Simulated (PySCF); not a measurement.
# FCI/STO-3G run of AlH2F (SMILES [H][Al]([H])[F])

Aim: the vertical singlet–triplet gap of AlH2F at FCI/STO-3G, from 2 runs. Input form: a Python script.

Program for the calculation: PySCF 2.14.0.

21 further runs of the same task are left out: 3 that didn't finish, 18 set aside as unsound or not needed.

**1. The molecule**

The species is AlH2F (4 atoms), meant as a singlet with charge 0. SMILES: `[H][Al]([H])[F]`. The shape comes from GFN2-xTB, which is rough for such elements, and wasn't checked as a minimum.

Bond lengths: Al1–F4 1.642 Å, Al1–H2 1.528 Å, Al1–H3 1.528 Å. Angles: H2–Al1–F4 119.2°, H3–Al1–F4 119.2°, H2–Al1–H3 121.7°.

**2. The energy at FCI/STO-3G**

The input, start.xyz:

```xyz
4

Al     0.019600     0.032680     0.000940
H      1.546910    -0.017870     0.014080
H     -0.738990     1.358820    -0.019420
F     -0.827520    -1.373630     0.004400
```

The input, run.py:

```python
from pyscf import gto, mcscf
from pyscf import fci

mol = gto.M(
    atom='start.xyz',
    basis='sto-3g',
    spin=0,
    max_memory=1860,
    verbose=3,
)

mf = mol.RHF()
mf.conv_tol = 1e-10
mf.kernel()
if not mf.converged:
    mf = mf.newton().run(mf.mo_coeff, mf.mo_occ)

cas = mcscf.CASCI(mf, mf.mo_coeff.shape[-1] - 6, (mol.nelec[0] - 6, mol.nelec[1] - 6))  # full CI above the frozen core
cas.fcisolver = fci.direct_spin0.FCI(mol)  # even spin states alone
cas.kernel()
print('<S^2> = %.4f' % cas.fcisolver.spin_square(cas.ci, cas.ncas, cas.nelecas)[0])
etot = cas.e_tot
print('E = %.10f Eh' % etot)
```

Run with:

```bash
$ OMP_NUM_THREADS=1 python run.py
```

Standard output:

```text
converged SCF energy = -338.234252255394
CASCI E = -338.300332848008  E(CI) = -38.1516749347429  S^2 = 0.0000000
<S^2> = 0.0000
E = -338.3003328480 Eh
```

Run time: 0.89 s. Hardware: 1 thread of Intel Xeon Platinum 8488C (Sapphire Rapids), shared host; peak memory 0.13 GiB.

**3. The triplet, same level**

The input, geometry.xyz:

```xyz
4
AlFH2
Al     0.019600     0.032680     0.000940
H      1.546910    -0.017870     0.014080
H     -0.738990     1.358820    -0.019420
F     -0.827520    -1.373630     0.004400
```

The input, job.py:

```python
from pyscf import gto, scf, mcscf

mol = gto.Mole()
mol.atom = 'geometry.xyz'
mol.spin = 2
mol.charge = 0
mol.verbose = 3
mol.basis = 'sto-3g'
mol.max_memory = 1860
mol.build()

mf = scf.ROHF(mol)
mf.conv_tol = 1e-10
mf.kernel()
if not mf.converged:
    mf = mf.newton().run(mf.mo_coeff, mf.mo_occ)

cas = mcscf.CASCI(mf, mf.mo_coeff.shape[-1] - 6, (mol.nelec[0] - 6, mol.nelec[1] - 6))  # full CI above the frozen core
cas.fix_spin_(ss=2.0)
cas.kernel()
etot = cas.e_tot
print(f'total energy: {etot:.8f} hartree')
```

Run with:

```bash
$ OMP_NUM_THREADS=1 python job.py
```

Standard output:

```text
SCF not converged.
SCF energy = -337.895272819013
converged SCF energy = -337.943125921345
CASCI E = -338.005040182054  E(CI) = -37.8580105541693  S^2 = 2.0000000
total energy: -338.00504018 hartree
```

It took 1 s on 1 thread of Intel Xeon Platinum 8488C (Sapphire Rapids), shared host; peak memory 0.12 GiB.

**4. What came out**

At FCI/STO-3G, 6 core orbitals frozen:

| quantity | value |
| --- | --- |
| singlet: total energy | -338.30033 Eh |
| singlet: dipole moment (Hartree–Fock density) | 0.72 D |
| singlet: HOMO energy (Hartree–Fock orbitals) | -8.93 eV |
| singlet: LUMO energy (Hartree–Fock orbitals) | 9.27 eV |
| singlet: HOMO–LUMO gap (Hartree–Fock orbitals) | 18.20 eV |
| singlet: correlation energy (6 core orbitals frozen) | -66.1 mEh |
| triplet: total energy | -338.00504 Eh |
| triplet: dipole moment (Hartree–Fock density) | 4.05 D |
| triplet: correlation energy (6 core orbitals frozen) | -61.9 mEh |
| vertical energy of the triplet above the singlet | 8.035 eV |

At this shape the triplet lies 8.04 eV (775 kJ/mol) above the singlet. In a minimal basis such a difference can be off by several eV, whatever the method. Mulliken charges (singlet) of the mean-field density run from -0.38 on F4 to +0.95 on Al1; they depend strongly on the basis. Mulliken charges (triplet) of the mean-field density run from -0.26 on H2 to +0.37 on Al1.
